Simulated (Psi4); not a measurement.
# UHF/def2-TZVP run of BCl2 (SMILES Cl[B]Cl)

Aim: the vertical ionisation energy of BCl2 at UHF/def2-TZVP, from 2 runs. 

The results are computed with Psi4 1.11.

2 further runs of the same task are left out: 2 set aside as unsound or not needed.

## (1) Starting point

BCl2: 3 atoms, total charge 0, spin state doublet. SMILES: `Cl[B]Cl`. The shape is that of a PBE0-D4/def2-TZVP optimisation.

Bond lengths: Cl1–B2 1.720 Å, B2–Cl3 1.720 Å. Angles: Cl1–B2–Cl3 125.4°.

## (2) Energy and forces at UHF/def2-TZVP

Contents of bcl2.xyz:

```xyz
3
BCl2
Cl     0.371500    -1.525600     0.030000
B     -0.463900    -0.050300    -0.256900
Cl     0.081500     1.511100     0.213700
```

Contents of bcl2_ase.py:

```python
import numpy as np
from ase.calculators.psi4 import Psi4
from ase.io import read

atoms = read('bcl2.xyz')
calc = Psi4(atoms=atoms, method='scf', basis='def2-TZVP', memory='1600MB', num_threads=1, charge=0, multiplicity=2, label='bcl2', reference='uhf')
calc.psi4.set_options({'puream': True, 'e_convergence': 1e-09, 'd_convergence': 1e-08, 'scf_type': 'pk', 'maxiter': 100})
atoms.calc = calc

forces = atoms.get_forces()
print(f'energy: {atoms.get_potential_energy():.6f} eV')
print('forces / eV A^-1')
print(np.round(forces, 5))
```

Launch:

```
python bcl2_ase.py
```

bcl2.dat:

```text
[...]
  Running in c1 symmetry.
[...]
  Nuclear repulsion =  102.359078461763886
[...]
  Multiplicity = 2
[...]
  Nalpha       = 20
  Nbeta        = 19
[...]
    Number of basis functions: 105
[...]
   @UHF iter   1:  -943.70815132452674   -3.06050e-01   2.22250e-03 DIIS/ADIIS
[...]
   @UHF iter  13:  -943.73492772703275   -3.86535e-12   3.34215e-09 DIIS
[...]
   @S^2 Observed:                7.558114563E-01
[...]
    Orbital Energies [Eh]
    ---------------------
    Alpha Occupied:
       1A   -104.858700     2A   -104.858692     3A    -10.588641
       4A    -10.588629     5A     -8.056636     6A     -8.056627
       7A     -8.053985     8A     -8.053975     9A     -8.053662
      10A     -8.053653    11A     -7.737760    12A     -1.164116
      13A     -1.123997    14A     -0.699892    15A     -0.598267
      16A     -0.561859    17A     -0.533025    18A     -0.480985
      19A     -0.478417    20A     -0.362894
    Alpha Virtual:
      21A      0.061163    22A      0.147069    23A      0.182677
      24A      0.185889    25A      0.214592    26A      0.236602
[...]
  @UHF Final Energy:  -943.73492772703275
   => Energetics <=
    Nuclear Repulsion Energy =            102.3590784617638860
    One-Electron Energy =               -1506.7782343857161322
    Two-Electron Energy =                 460.6842281969196051
    Total Energy =                       -943.7349277270327548
  UHF NO Occupations:
  HONO-2 :   18  A 1.9993052
  HONO-1 :   19  A 1.9984838
[...]
 Multipole Moments:
 ------------------------------------------------------------------------------------
     Multipole            Electronic (a.u.)      Nuclear  (a.u.)        Total (a.u.)
 ------------------------------------------------------------------------------------
 L = 1.  Multiply by 2.5417464519 to convert [e a0] to [Debye]
 Dipole X            :         -0.4034167            0.3969405           -0.0064762
 Dipole Y            :         -0.0252679            0.0247513           -0.0005166
 Dipole Z            :         -0.2213251            0.2177596           -0.0035655
 Magnitude           :                                                    0.0074108
[...]
  -Total Gradient:
     Atom            X                  Y                   Z
    ------   -----------------  -----------------  -----------------
       1       -0.003053083658     0.005140127132    -0.001076743987
       2        0.005086585328     0.000296171854     0.002788118517
       3       -0.002033501667    -0.005436298981    -0.001711374531
[...]
```

The script printed:

```text
energy: -25680.335423 eV
forces / eV A^-1
[[ 0.157   -0.26432  0.05537]
 [-0.26156 -0.01523 -0.14337]
 [ 0.10457  0.27955  0.088  ]]
```

It took 13 s on 1 thread of Intel Xeon Platinum 8259CL at 2.50GHz (Skylake/Cascade Lake), shared host; peak memory 0.45 GiB.

## (3) The singlet cation at the same level

Contents of input.json:

```json
{
 "schema_name": "qcschema_input",
 "schema_version": 1,
 "molecule": {
  "schema_name": "qcschema_molecule",
  "schema_version": 2,
  "symbols": ["Cl", "B", "Cl"],
  "geometry": [0.70203326, -2.88296618, 0.05669178, -0.87664395, -0.09505322, -0.48547064, 0.15401268, 2.85556515, 0.40383447],
  "molecular_charge": 1,
  "molecular_multiplicity": 1,
  "fix_symmetry": "c1"
 },
 "driver": "gradient",
 "model": {
  "method": "scf",
  "basis": "def2-TZVP"
 },
 "keywords": {
  "reference": "rhf",
  "puream": true,
  "e_convergence": 1e-09,
  "d_convergence": 1e-08,
  "scf_type": "pk",
  "scf_properties": ["QUADRUPOLE", "DIPOLE", "MAYER_INDICES"]
 }
}
```

Launch:

```
psi4 --qcschema input.json -n 1 --memory 1600MB
```

stdout:

```text
[...]
  Running in c1 symmetry.
[...]
  Nuclear repulsion =  102.359078380213518
[...]
  Multiplicity = 1
[...]
  Nalpha       = 19
  Nbeta        = 19
[...]
    Number of basis functions: 105
[...]
   @RHF iter   1:  -943.34257790975971    5.95238e-02   3.15898e-03 ADIIS/DIIS
[...]
   @RHF iter  11:  -943.41335825670774   -2.36469e-11   7.82625e-09 DIIS
[...]
    Orbital Energies [Eh]
    ---------------------
    Doubly Occupied:
       1A   -105.134145     2A   -105.134137     3A    -10.859709
       4A    -10.859693     5A     -8.326056     6A     -8.326047
       7A     -8.324605     8A     -8.324595     9A     -8.324588
      10A     -8.324579    11A     -8.086217    12A     -1.415271
      13A     -1.375294    14A     -0.937039    15A     -0.847974
      16A     -0.782539    17A     -0.782536    18A     -0.725022
      19A     -0.714561
[...]
  @RHF Final Energy:  -943.41335825670774
   => Energetics <=
    Nuclear Repulsion Energy =            102.3590783802135178
    One-Electron Energy =               -1496.3356595319380631
    Two-Electron Energy =                 450.5632228950167928
    Total Energy =                       -943.4133582567077383
[...]
 Multipole Moments:
 ------------------------------------------------------------------------------------
     Multipole            Electronic (a.u.)      Nuclear  (a.u.)        Total (a.u.)
 ------------------------------------------------------------------------------------
 L = 1.  Multiply by 2.5417464519 to convert [e a0] to [Debye]
 Dipole X            :         -1.3264610            0.4527417           -0.8737193
 Dipole Y            :         -0.0729578            0.0248715           -0.0480863
 Dipole Z            :         -0.0000000           -0.0000000           -0.0000000
 Magnitude           :                                                    0.8750415
 L = 2.  Multiply by 1.3450342976 to convert [e a0^2] to [Debye ang]
 Quadrupole XX       :        -27.7441076           10.5094189          -17.2346887
 Quadrupole XY       :         14.8432651          -14.9855524           -0.1422874
[...]
  -Total Gradient:
     Atom            X                  Y                   Z
    ------   -----------------  -----------------  -----------------
       1        0.054435476962    -0.026786370366     0.000000000000
       2       -0.105618377976    -0.005817286085    -0.000000000000
       3        0.051182901012     0.032603656463     0.000000000000
[...]
```

The result, in JSON:

```text
{
 "driver": "gradient",
 "model": {
  "method": "scf",
  "basis": "def2-TZVP"
 },
 "success": true,
 "return_result": [0.054435476962494955, -0.026786370366412515, 7.75969876604046e-16, -0.10561837797569329, -0.005817286085437266, -9.50296766669133e-16, 0.05118290101232861, 0.032603656462559416, 1.7432689003517095e-16],
 "properties": {
  "calcinfo_nbasis": 105,
  "calcinfo_nmo": 105,
  "calcinfo_nalpha": 19,
  "calcinfo_nbeta": 19,
  "calcinfo_natom": 3,
  "nuclear_repulsion_energy": 102.35907838021352,
  "return_energy": -943.4133582567077,
  "return_gradient": [0.054435476962494955, -0.026786370366412515, 7.75969876604046e-16, -0.10561837797569329, -0.005817286085437266, -9.50296766669133e-16, 0.05118290101232861, 0.032603656462559416, 1.7432689003517095e-16],
  "scf_one_electron_energy": -1496.335659531938,
  "scf_two_electron_energy": 450.5632228950168,
  "scf_dipole_moment": [-0.8737192709326003, -0.04808630626071375, -2.5698345248574767e-15],
  "scf_total_energy": -943.4133582567077,
  "scf_total_gradient": [0.054435476962494955, -0.026786370366412515, 7.75969876604046e-16, -0.10561837797569329, -0.005817286085437266, -9.50296766669133e-16, 0.05118290101232861, 0.032603656462559416, 1.7432689003517095e-16],
  "scf_iterations": 11
 }
}
```

Run time: 12 s. Hardware: 1 thread of Intel Xeon Platinum 8259CL at 2.50GHz (Skylake/Cascade Lake), shared host; peak memory 0.43 GiB.

## (4) Summary of results

Level: UHF/def2-TZVP.

| quantity | value |
| --- | --- |
| doublet BCl2: total energy | -943.73493 Eh |
| doublet BCl2: dipole moment | 0.02 D |
| doublet BCl2: HOMO energy (highest over α and β) | -9.87 eV |
| doublet BCl2: LUMO energy (lowest over α and β) | 1.66 eV |
| doublet BCl2: ⟨S²⟩ | 0.756 |
| doublet BCl2: largest force on an atom | 0.312 eV/Å |
| singlet cation: total energy | -943.41336 Eh |
| singlet cation: HOMO energy | -19.44 eV |
| singlet cation: LUMO energy | -7.46 eV |
| singlet cation: HOMO–LUMO gap | 11.99 eV |
| singlet cation: largest force on an atom | 5.439 eV/Å |
| vertical ionisation energy (to the singlet cation) | 8.750 eV |

What this shows: The vertical ionisation energy comes to 8.75 eV (202 kcal/mol). The largest force (doublet BCl2) is 0.31 eV/Å: the shape isn't a stationary point for this species at this level. Only the singlet of the ionised species was computed; a triplet could lie lower.
